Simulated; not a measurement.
Job for the program: R-CCSD(T)/aug-cc-pVDZ on CHF3 (SMILES FC(F)F) with ghost functions, monomers drawn apart or pushed together.

Input:
```yaml
crystal:
  periodic: [false, false, false]
  atoms:
    - {symbol: F, position_ang: [1.35805409, 0.58790827, 5.59576581]}
    - {symbol: C, position_ang: [0.13497575, 0.21057138, 5.17985488]}
    - {symbol: F, position_ang: [-0.75471491, 1.10738270, 5.64407335]}
    - {symbol: F, position_ang: [-0.14468061, -0.97927959, 5.74322051]}
    - {symbol: H, position_ang: [0.09423679, 0.14684176, 4.09042025]}
basis:
  gaussian:
    orbitals: aug-cc-pVDZ
    ghost_atoms:
      - {symbol: N, position_ang: [-0.07332316, -0.09997725, 0.02944916]}
      - {symbol: H, position_ang: [0.71954927, -0.60629838, -0.34933041]}
      - {symbol: H, position_ang: [-0.91135449, -0.58099922, -0.27843413]}
      - {symbol: H, position_ang: [-0.07790056, 0.81735182, -0.40294962]}
magnetization: {spin_polarized: false}
correlation: {method: ccsd_t, electrons: outside_noble_gas}
scf: {lower_state_search: off}
```

The log:

```
WARN dft: RAYON_NUM_THREADS=1 ignored (pool sized by the plan → 1); use --threads N
Functional definition: HF
these checks for a lower state are left out or cut short: stability, starts, cluster_reference, orbital_swaps, neighbouring_geometries, increment
integrals: 0.37 GiB planned
1332 factors; integrals over basis functions are off by at most 5.0e-4 eV
mean field: 0.40 GiB planned
mean field evaluation 1: about -9162.4777 eV, gradient 3.8e1 eV
mean field evaluation 2: about -9162.4841 eV, gradient 3.8e1 eV
mean field evaluation 4: about -9165.1325 eV, gradient 2.7e0 eV
mean field evaluation 8: about -9165.1628 eV, gradient 1.8e-1 eV
mean field -9165.16295947 eV, -336.8135263898 hartree, gradient 3.0e-6 eV, S^2 0.000000; 0 other end points of the search recorded, 0 dependent functions left out
4 core orbitals not correlated
reference -9165.16295947 eV, -336.8135263898 hartree; 13, 13 occupied and 134, 134 virtual orbitals, 1332 factors
second order -20.35860988 eV of doubles, -0.00000000 eV of singles
coupled cluster: 1.22 GiB planned
cycle   1  -20.14194820 eV  change    2.2e-1 eV  update   1.0e-1
cycle   2  -20.58812800 eV  change   -4.5e-1 eV  update   2.7e-2
cycle   3  -20.69018170 eV  change   -1.0e-1 eV  update   1.4e-2
cycle   4  -20.68155891 eV  change    8.6e-3 eV  update   2.6e-3
cycle   5  -20.67907543 eV  change    2.5e-3 eV  update   1.2e-3
cycle   6  -20.67993278 eV  change   -8.6e-4 eV  update   3.4e-4
cycle   7  -20.67988903 eV  change    4.4e-5 eV  update   1.1e-4
cycle   8  -20.67979668 eV  change    9.2e-5 eV  update   3.2e-5
cycle   9  -20.67979964 eV  change   -3.0e-6 eV  update   8.5e-6
perturbative correction -0.54389363 eV, -0.0199877224 hartree
Total energy: -9186.38665274 eV, -337.5934827318 hartree
Checks for a lower state left out: stability, starts, cluster_reference, orbital_swaps, neighbouring_geometries, increment
```

The run converged.

Cost: around 50 core-seconds (rough).
